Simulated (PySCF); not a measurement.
# C6H9: g tensor and hyperfine couplings

Species: C₆H₉ (doublet state).
SMILES with atom numbers: `[CH3:1][C:2]12[CH2:3][C:4]([CH2:5]1)[CH2:6]2` (hydrogens: H7, H8, H9 on C1; H10, H11 on C3; H12, H13 on C5; H14, H15 on C6)

Geometry (GFN2-xTB, Å), atoms numbered from 1 in this order:
```
atom  x, y, z in Å
C1     1.3532   -0.9785    0.2274
C2     0.1402   -0.1013    0.0217
C3    -0.7176    0.5104    1.1434
C4    -1.2853    0.9304   -0.2186
C5    -1.1410   -0.5102   -0.7261
C6     0.1309    1.2503   -0.7140
H7     1.0749   -1.8757    0.7766
H8     1.7706   -1.2686   -0.7348
H9     2.1105   -0.4390    0.7927
H10   -1.3109   -0.1759    1.7401
H11   -0.2566    1.2834    1.7506
H12   -1.7637   -1.2672   -0.2591
H13   -1.0610   -0.6546   -1.7991
H14    0.6512    2.0751   -0.2365
H15    0.3001    1.2293   -1.7862
```

The calculation used UKS B3LYP, pcH-1 on C H, non-relativistic, mean-field spin-orbit, GIAO in PySCF 2.14.0. Geometry: GFN2-xTB; no solvent, vibrations or thermal averaging. A GFN2-xTB geometry isn't a minimum of the functional, and hyperfine couplings can be far from their values at a DFT geometry. No stability test was run, so a lower SCF solution isn't excluded.

- g1, g2, g3: 2.00214, 2.00274, 2.00274
- g_iso: 2.00254
- Form of g: axial
- ⟨S²⟩: 0.7523 (exact 0.7500)
- α and β electrons: 23, 22
- HOMO–LUMO gap, α and β orbitals: 6.36, 7.03 eV
- Total energy: -233.92139 Eh

Isotropic coupling and dipolar principal values T1 to T3, in mT (MHz turned into mT with g_iso):

```csv
atom,isotope,a_iso,T1,T2,T3,Mulliken spin population
C1,13C,3.60,-0.27,-0.27,0.53,0.07
C2,13C,2.68,-0.11,-0.11,0.21,0.02
C3,13C,0.33,-0.34,-0.24,0.58,0.04
C4,13C,11.71,-2.29,-2.29,4.58,0.79
C5,13C,0.34,-0.34,-0.24,0.58,0.04
C6,13C,0.34,-0.34,-0.24,0.58,0.04
H7,1H,-0.16,-0.15,-0.06,0.21,0.00
H8,1H,-0.16,-0.15,-0.06,0.21,0.00
H9,1H,-0.16,-0.15,-0.06,0.21,0.00
H10,1H,-0.09,-0.22,-0.13,0.34,0.00
H11,1H,-0.09,-0.22,-0.13,0.34,0.00
H12,1H,-0.09,-0.22,-0.13,0.34,0.00
H13,1H,-0.09,-0.22,-0.13,0.34,0.00
H14,1H,-0.09,-0.22,-0.13,0.34,0.00
H15,1H,-0.09,-0.22,-0.13,0.34,0.00
```

The largest Mulliken spin populations are on C4 (+0.79) and C1 (+0.07). C4 is the only atom above +0.15. The angles at C4 add up to 270.3°, so it is pyramidal.

Under fast tumbling the dipolar parts average out, and these isotropic splittings remain: 3 × 1H (H7/H8/H9, I = 1/2, 4 lines) with 0.16 mT and 6 × 1H (H10 (×6), I = 1/2, 7 lines) with 0.09 mT.

The 13C coupling of C4 (328.3 MHz) shows only in satellite lines or after enrichment, since that isotope makes up about 1.07 % of natural carbon.

Time and hardware: the PySCF run behind this (15 atoms in its input) took 40 s of wall time on one thread of Arm Neoverse V2, with a peak memory of 1 GiB. The host was shared, so the time is rough.
